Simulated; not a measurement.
in.yaml

```yaml
crystal:
  periodic: [false, false, false]
  atoms:
    - {symbol: C, position_ang: [-0.015433, -0.009008, 1.870073]}
    - {symbol: Al, position_ang: [-0.016266, -0.025151, -0.114079]}
    - {symbol: O, position_ang: [0.031698, 0.034159, -1.755994]}
basis:
  gaussian: {orbitals: cc-pVDZ}
magnetization: {spin_polarized: true, initial_magnetization: 1}
hamiltonian: {xc: hf}
output: {orbitals: {seedname: orbitals}}
```

```sh
$ dft run in.yaml --threads 1 --pin off --events-out ev --progress --plain --max-ram 2393MiB
```

The program prints:

```
442 factors; integrals over basis functions are off by at most 5.4e-4 eV
mean field evaluation 1: about -9634.9787 eV, gradient 4.1e1 eV
mean field evaluation 2: about -9634.9823 eV, gradient 4.1e1 eV
mean field evaluation 4: about -9643.4716 eV, gradient 8.7e0 eV
mean field evaluation 8: about -9644.5244 eV, gradient 1.2e-1 eV
mean field evaluation 16: about -9644.5247 eV, gradient 2.3e-2 eV
mean field evaluation 32: about -9645.0428 eV, gradient 3.5e-1 eV
mean field evaluation 64: about -9645.0308 eV, gradient 3.5e-1 eV
mean field evaluation 96: about -9645.0673 eV, gradient 5.3e-1 eV
mean field evaluation 128: about -9645.0119 eV, gradient 4.0e-1 eV
mean field evaluation 160: about -9643.7993 eV, gradient 4.5e0 eV
...
mean field evaluation 704: about -9644.5906 eV, gradient 2.9e-1 eV
mean field evaluation 736: about -9643.0680 eV, gradient 5.0e0 eV
mean field evaluation 768: about -9644.1269 eV, gradient 3.4e-1 eV
mean field evaluation 800: about -9645.0589 eV, gradient 3.1e-3 eV
mean field evaluation 832: about -9644.5007 eV, gradient 1.2e0 eV
mean field evaluation 864: about -9645.0460 eV, gradient 1.4e0 eV
mean field evaluation 896: about -9645.0627 eV, gradient 2.7e-2 eV
mean field evaluation 928: about -9642.4580 eV, gradient 1.6e0 eV
mean field evaluation 960: about -9645.0029 eV, gradient 4.9e-1 eV
mean field evaluation 992: about -9645.2429 eV, gradient 2.8e-6 eV
mean field -9645.24289135 eV, -354.4561384768 hartree, gradient 2.8e-6 eV, S^2 2.115991; 12 other end points of the search recorded, 0 dependent functions left out
reference -9645.24289135 eV, -354.4561384768 hartree; 14, 13 occupied and 32, 33 virtual orbitals, 442 factors
Total energy: -9645.24289135 eV, -354.4561384768 hartree
```

Ran on 1 thread of Arm Neoverse V1, shared host: 9.5 s wall, 0.09 GiB peak host memory.
